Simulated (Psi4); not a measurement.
# BP86/def2-TZVPD (sweep point 4) run of CH5B (BH2Me)

What is the vertical electron affinity of CH5B (BH2Me) at BP86/def2-TZVPD (sweep point 4)? 

The results are computed with Psi4 1.11.

4 further runs of the same task are left out: 4 set aside as unsound or not needed.

## (1) Starting point

CH5B: 7 atoms, total charge 0, spin state singlet. As SMILES, `[H]B([H])C`. The coordinates come from a GFN2-xTB relaxation.

Bond lengths: B1–C4 1.565 Å, B1–H2 1.170 Å, B1–H3 1.170 Å, C4–H5 1.093 Å, C4–H6 1.087 Å, C4–H7 1.088 Å. Angles: B1–C4–H5 107.0°, B1–C4–H6 114.5°, B1–C4–H7 113.9°, H2–B1–C4 120.0°, H3–B1–C4 120.6°, H5–C4–H6 106.4°, H5–C4–H7 105.8°, H6–C4–H7 108.6°, H2–B1–H3 119.4°.

## (2) The energy at BP86/def2-TZVPD (sweep point 4)

job.in reads:

```
memory 1.6 GB

molecule m {
  0 1
  B      0.444840     0.781100     0.006260
  H      1.614940     0.782320     0.008990
  H     -0.129680     1.798100    -0.061390
  C     -0.337160    -0.573970     0.039720
  H     -0.405600    -0.929380    -0.991140
  H     -1.358290    -0.496260     0.405500
  H      0.170950    -1.361910     0.592050
  symmetry c1
}

set {
  puream true
  scf_type pk
  dft_radial_points 99
  dft_spherical_points 590
  d_convergence 1e-05
  e_convergence 1e-05
}

e_tot, wfn = energy('bp86/def2-TZVPD', return_wfn=True)
```

The run is started by

```sh
$ psi4 -i job.in -o job.out -n 1
```

job.out:

```text
Psi4 1.11 release

   => Loading Basis Set <=

    Name: DEF2-TZVPD
    Role: ORBITAL
    Keyword: BASIS

         ---------------------------------------------------------
                                   SCF
                              RKS Reference
                        1 Threads,   1525 MiB Core
         ---------------------------------------------------------

  ==> Geometry <==

    Molecular point group: c1
    Full point group: C1

    Geometry (in Angstrom), charge = 0, multiplicity = 1:

       Center              X                  Y                   Z               Mass
    ------------   -----------------  -----------------  -----------------  -----------------
         B            0.418352357623     0.727514911999    -0.011538085991    11.009305360000
         H            1.588452357623     0.728734911999    -0.008808085991     1.007825032230
         H           -0.156167642377     1.744514911999    -0.079188085991     1.007825032230
         C           -0.363647642377    -0.627555088001     0.021921914009    12.000000000000
         H           -0.432087642377    -0.982965088001    -1.008938085991     1.007825032230
         H           -1.384777642377    -0.549845088001     0.387701914009     1.007825032230
         H            0.144462357623    -1.415495088001     0.574251914009     1.007825032230

  Running in c1 symmetry.

  Rotational constants: A =      3.27928  B =      0.71524  C =      0.65622 [cm^-1]
  Rotational constants: A =  98310.30858  B =  21442.32878  C =  19672.97864 [MHz]
  Nuclear repulsion =   31.931012594416508

  Charge       = 0
  Multiplicity = 1
  Electrons    = 16
  Nalpha       = 8
  Nbeta        = 8

  ==> Algorithm <==

  SCF Algorithm Type is PK.
  DIIS enabled.
  MOM disabled.
  Fractional occupation disabled.
  Guess Type is SAD.
  Energy threshold   = 1.00e-05
  Density threshold  = 1.00e-05
  Integral threshold = 1.00e-12

  ==> Primary Basis <==

  Basis Set: DEF2-TZVPD
    Blend: DEF2-TZVPD
    Number of shells: 51
    Number of basis functions: 119
    Number of Cartesian functions: 131
    Spherical Harmonics?: true
    Max angular momentum: 3

  ==> DFT Potential <==

   => LibXC <=

    Version 7.1.2

   => Composite Functional: BP86 <=

    BP86 GGA Exchange-Correlation Functional

    Deriv               =              1
    GGA                 =           TRUE
    Meta                =          FALSE

    Exchange Hybrid     =          FALSE
    MP2 Hybrid          =          FALSE

   => Exchange Functionals <=

    1.0000     XC_GGA_X_B88

   => Correlation Functionals <=

    1.0000     XC_GGA_C_P86

   => LibXC Density Thresholds  <==

    XC_GGA_C_P86:  1.00E-15
    XC_GGA_X_B88:  1.00E-15

   => Molecular Quadrature <=

    Radial Scheme          =       TREUTLER
    Pruning Scheme         =           NONE
    Nuclear Scheme         =       TREUTLER

    Blocking Scheme        =         OCTREE
    BS radius alpha        =              1
    Pruning alpha          =              1
    Radial Points          =             99
    Spherical Points       =            590
    Total Points           =         392745
    Total Blocks           =           2813
    Max Points             =            256
    Max Functions          =            119
    Weights Tolerance      =       1.00E-15

  ==> Integral Setup <==

  Using in-core PK algorithm.
   Calculation information:
      Number of atoms:                   7
      Number of AO shells:              51
      Number of primitives:             79
      Number of atomic orbitals:       131
      Number of basis functions:       119

      Integral cutoff                 1.00e-12
      Number of threads:                 1

  Performing in-core PK
  Using 50986740 doubles for integral storage.
  We computed 877223 shell quartets total.
  Whereas there are 879801 unique shell quartets.

  ==> DiskJK: Disk-Based J/K Matrices <==

    J tasked:                  Yes
    K tasked:                   No
    wK tasked:                  No
    Memory [MiB]:             1029
    Schwarz Cutoff:          1E-12

  Cached 8.4% of DFT collocation blocks in 0.110 [GiB].

  Minimum eigenvalue in the overlap matrix is 3.2783501615E-05.
  Reciprocal condition number of the overlap matrix is 3.1097185114E-06.
    Using symmetric orthogonalization.

  ==> Pre-Iterations <==

  SCF Guess: Superposition of Atomic Densities via on-the-fly atomic UHF (no occupation information).

   -------------------------
    Irrep   Nso     Nmo
   -------------------------
     A        119     119
   -------------------------
    Total     119     119
   -------------------------

  ==> Iterations <==

                        Total Energy        Delta E     RMS |[F,P]|

   @RKS iter SAD:   -65.31805831824825   -6.53181e+01   0.00000e+00
   @RKS iter   1:   -65.54535002095481   -2.27292e-01   7.47665e-03 DIIS/ADIIS
   @RKS iter   2:   -65.10608558438443    4.39264e-01   9.52799e-03 DIIS/ADIIS
   @RKS iter   3:   -65.94833175803828   -8.42246e-01   7.30942e-04 DIIS/ADIIS
   @RKS iter   4:   -65.95319029991768   -4.85854e-03   1.53129e-04 DIIS/ADIIS
   @RKS iter   5:   -65.95340614180633   -2.15842e-04   6.42853e-05 DIIS
   @RKS iter   6:   -65.95344264583002   -3.65040e-05   1.55458e-05 DIIS
   @RKS iter   7:   -65.95344454111986   -1.89529e-06   1.02976e-06 DIIS
  Energy and wave function converged.

  ==> Post-Iterations <==

   Electrons on quadrature grid:
      Ntotal   =   15.9999999745 ; deviation = -2.552e-08

    Orbital Energies [Eh]
    ---------------------

    Doubly Occupied:

       1A     -9.874625     2A     -6.515943     3A     -0.640306
       4A     -0.438831     5A     -0.374237     6A     -0.365380
       7A     -0.297442     8A     -0.286343

    Virtual:

       9A     -0.086704    10A     -0.000697    11A      0.027419
      12A      0.059175    13A      0.064468    14A      0.080229
      15A      0.086519    16A      0.095355    17A      0.100554
      18A      0.132487    19A      0.137477    20A      0.139132
      21A      0.150306    22A      0.171512    23A      0.184838
      24A      0.192588    25A      0.194995    26A      0.225357
      27A      0.234723    28A      0.249398    29A      0.262746
      30A      0.271522    31A      0.280293    32A      0.282944
      33A      0.301802    34A      0.315519    35A      0.324876
      36A      0.328007    37A      0.344070    38A      0.347018
      39A      0.363171    40A      0.368668    41A      0.372521
      42A      0.401029    43A      0.417276    44A      0.429915
      45A      0.438054    46A      0.452100    47A      0.468863
      48A      0.504224    49A      0.527417    50A      0.578366
      51A      0.606590    52A      0.629676    53A      0.642445
      54A      0.682824    55A      0.686043    56A      0.687853
      57A      0.700060    58A      0.760406    59A      0.844987
      60A      0.867259    61A      0.925097    62A      0.933373
      63A      1.047989    64A      1.063205    65A      1.081816
      66A      1.125302    67A      1.147448    68A      1.162488
      69A      1.281608    70A      1.507537    71A      1.544261
      72A      1.557356    73A      1.659681    74A      1.676535
      75A      1.702160    76A      1.742555    77A      1.747488
      78A      1.812487    79A      1.847435    80A      1.856278
      81A      1.914748    82A      1.931206    83A      1.935638
      84A      1.973698    85A      2.007038    86A      2.100716
      87A      2.165174    88A      2.170024    89A      2.238108
      90A      2.329183    91A      2.345692    92A      2.356885
      93A      2.427973    94A      2.461569    95A      2.482640
      96A      2.598083    97A      2.619239    98A      2.643863
      99A      2.792033   100A      2.828758   101A      2.894062
     102A      2.984141   103A      3.052533   104A      3.060701
     105A      3.142550   106A      3.253741   107A      3.283465
     108A      3.345274   109A      3.563509   110A      3.608311
     111A      3.636650   112A      3.663587   113A      3.731935
     114A      3.769245   115A      4.298031   116A      4.324687
     117A      4.453314   118A     14.636630   119A     22.179865

    Final Occupation by Irrep:
              A
    DOCC [     8 ]
    NA   [     8 ]
    NB   [     8 ]

  @RKS Final Energy:   -65.95344454111986

   => Energetics <=

    Nuclear Repulsion Energy =             31.9310125944165080
    One-Electron Energy =                -150.0291230785916241
    Two-Electron Energy =                  63.4867935333650593
    DFT Exchange-Correlation Energy =     -11.3421275903098060
    Empirical Dispersion Energy =           0.0000000000000000
    VV10 Nonlocal Energy =                  0.0000000000000000
    Total Energy =                        -65.9534445411198647

Computation Completed

Properties will be evaluated at   0.000000,   0.000000,   0.000000 [a0]

Properties computed using the SCF density matrix

 Multipole Moments:

 ------------------------------------------------------------------------------------
     Multipole            Electronic (a.u.)      Nuclear  (a.u.)        Total (a.u.)
 ------------------------------------------------------------------------------------

 L = 1.  Multiply by 2.5417464519 to convert [e a0] to [Debye]
 Dipole X            :          0.5037419           -0.6240675           -0.1203256
 Dipole Y            :          0.9133712           -1.1391485           -0.2257773
 Dipole Z            :          0.0883805           -0.1155367           -0.0271562
 Magnitude           :                                                    0.2572763

 ------------------------------------------------------------------------------------

	total time  =         21 seconds =       0.35 minutes

    Psi4 run time: 0:00:21.32
```

Wall time 23 s (1 thread of Intel Xeon Platinum 8259CL at 2.50GHz (Skylake/Cascade Lake), shared host); peak memory 0.73 GiB.

[end of part 1 of 2]
